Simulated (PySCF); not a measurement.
# triplet CN− at 6 levels

Wanted: a comparison of 6 runs (UHF/STO-3G, UHF/3-21G, U-wB97M-V/aug-cc-pVTZ, UB2PLYP/aug-cc-pVTZ, UB3LYP/aug-cc-pVTZ, UCAM-B3LYP/aug-cc-pVTZ) of triplet CN−. The job is set up through a Python script.

The calculation is run with PySCF 2.14.0.

5 further runs of the same task are left out: 5 set aside as unsound or not needed.

**1. The structure to begin with**

CN−: 2 atoms, total charge -1, spin state triplet. As SMILES of the parent species, `[C-]#N`. Geometry: relaxed at PBE0-D4/def2-TZVPD. That shape belongs to the parent species and isn't relaxed for this state.

Bond lengths: C1–N2 1.170 Å.

**2. A single-point energy at UHF/STO-3G (run 1)**

mol.xyz reads:

```xyz
2
CN
C      0.499700    -0.161700     0.257300
N     -0.499700     0.161700    -0.257300
```

input.py reads:

```python
from pyscf import gto

mol = gto.M(
    atom='mol.xyz',
    max_memory=1860,
    charge=-1,
    spin=2,
    verbose=3,
    basis='sto-3g',
)

myscf = mol.UHF()
myscf.conv_tol = 1e-10
myscf.kernel()
if not myscf.converged:
    myscf = myscf.newton().run(myscf.mo_coeff, myscf.mo_occ)

etot = myscf.e_tot
print('Final energy', etot)
```

The run is started by

```
$ OMP_NUM_THREADS=1 python input.py
```

What it wrote:

```text
WARN: HOMO 0.23885883343704 >= LUMO -0.198184102574962

converged SCF energy = -90.6944577652092  <S^2> = 2.1252341  2S+1 = 3.0823589
Final energy -90.69445776520922
```

Run time: 0.68 s. Hardware: 1 thread of Arm Neoverse V2, shared host; peak memory 0.12 GiB.

**3. A single-point energy at UHF/3-21G (run 2)**

geometry.xyz reads:

```xyz
2

C      0.499700    -0.161700     0.257300
N     -0.499700     0.161700    -0.257300
```

job.py reads:

```python
from pyscf import gto

mol = gto.Mole()
mol.atom = 'geometry.xyz'
mol.basis = '3-21g'
mol.spin = 2
mol.verbose = 4
mol.max_memory = 1860
mol.charge = -1
mol.build()

mf = mol.UHF()
mf.conv_tol = 1e-10
mf.kernel()
if not mf.converged:
    mf = mf.newton().run(mf.mo_coeff, mf.mo_occ)

etot = mf.e_tot
print('E(%s) = %.9f' % ('HF', etot))
```

The run is started by

```
$ OMP_NUM_THREADS=1 python job.py
```

What it wrote:

```text
PySCF version 2.14.0

[... 35 lines left out ...]
[... the frontier-level lines of each cycle are left out ...]
[... 3 lines left out ...]
[... 70 lines left out ...]
converged SCF energy = -91.5260655991019  <S^2> = 2.1051847  2S+1 = 3.0693222
E(HF) = -91.526065599
```

Wall time 0.66 s (1 thread of Arm Neoverse V2, shared host); peak memory 0.12 GiB.

Runs 3 to 5 aren't shown in full; the table further down has their settings and results.

**4. The energy at UCAM-B3LYP/aug-cc-pVTZ (run 6)**

calc.py reads:

```python
from pyscf import gto, dft

mol = gto.M(
    atom='''
C        0.499700      -0.161700       0.257300
N       -0.499700       0.161700      -0.257300
''',
    verbose=3,
    charge=-1,
    spin=2,
    max_memory=1860,
    basis='aug-cc-pvtz',
)

calc0 = dft.UKS(mol)
calc0.xc = 'cam-b3lyp'
calc0.grids.level = 5
calc0.conv_tol = 1e-10
calc0.kernel()
if not calc0.converged:
    calc0 = calc0.newton().run(calc0.mo_coeff, calc0.mo_occ)

e_tot = calc0.e_tot
print(f'total energy: {e_tot:.8f} hartree')
```

The run is started by

```
$ OMP_NUM_THREADS=1 python calc.py
```

What it wrote:

```text
WARN: HOMO 0.00377207896507559 >= LUMO -0.318374707686276

WARN: HOMO 0.155721896721131 >= LUMO 0.128200472694413

WARN: HOMO 0.113424358317097 >= LUMO 0.0763364635856867

WARN: HOMO 0.0915625262753768 >= LUMO 0.0408166879175553

WARN: HOMO 0.0860606259227623 >= LUMO 0.0385273709584339

WARN: HOMO 0.0831604760168609 >= LUMO 0.0269665903084384

WARN: HOMO 0.0811264435167764 >= LUMO 0.018376785602932

WARN: HOMO 0.0813062387745092 >= LUMO 0.0170875152724026

WARN: HOMO 0.0809631305884384 >= LUMO 0.0162634565809512

WARN: HOMO 0.081043450325831 >= LUMO 0.0164336524349586

WARN: HOMO 0.0810527943080697 >= LUMO 0.0165075638319188

WARN: HOMO 0.08107016663525 >= LUMO 0.0165672650022231

WARN: HOMO 0.0810723003867544 >= LUMO 0.0165877003526109

WARN: HOMO 0.0810727098878274 >= LUMO 0.0166006777826038

WARN: HOMO 0.0810727535166063 >= LUMO 0.0166034907667889

WARN: HOMO 0.0810727406147169 >= LUMO 0.0166035842622883

converged SCF energy = -92.6431313798023  <S^2> = 2.0065025  2S+1 = 3.0043319
total energy: -92.64313138 hartree
```

Wall time 17 s (1 thread of Arm Neoverse V2, shared host); peak memory 0.43 GiB.

**5. All runs side by side**

| run | level | integration grid | nlc grid | energy (Eh) | HOMO energy (eV) | ⟨S²⟩ | wall time |
| --- | --- | --- | --- | --- | --- | --- | --- |
| 1 | UHF/STO-3G | – | – | -90.694458 | 8.49 | 2.125 | 0.68 s |
| 2 | UHF/3-21G | – | – | -91.526066 | 3.30 | 2.105 | 0.66 s |
| 3 | U-wB97M-V/aug-cc-pVTZ | 5 | 1 | -92.653723 | 1.92 | 2.006 | 40 s |
| 4 | UB2PLYP/aug-cc-pVTZ | 5 | – | -92.623053 | 2.48 | 2.016 | 22 s |
| 5 | UB3LYP/aug-cc-pVTZ | 5 | – | -92.698420 | 2.87 | 2.006 | 17 s |
| 6 | UCAM-B3LYP/aug-cc-pVTZ | 5 | – | -92.643131 | 2.21 | 2.007 | 17 s |

**6. Summary of results**

| quantity | value |
| --- | --- |
| run 6: total energy | -92.64313 Eh |
| run 6: HOMO energy (highest over α and β) | 2.21 eV |
| run 6: ⟨S²⟩ | 2.007 |

What this shows: Totals of different functionals can't be ranked against each other. In runs 1, 2, 3, 4, 5, 6 the HOMO lies above zero, so the outermost electron may be held by the basis alone. In run 1 the basis is minimal, so the values are rough. Spin contamination of the reference: run 1 ⟨S²⟩ = 2.13, run 2 ⟨S²⟩ = 2.11. All runs together took 96 s, the longest 40 s.
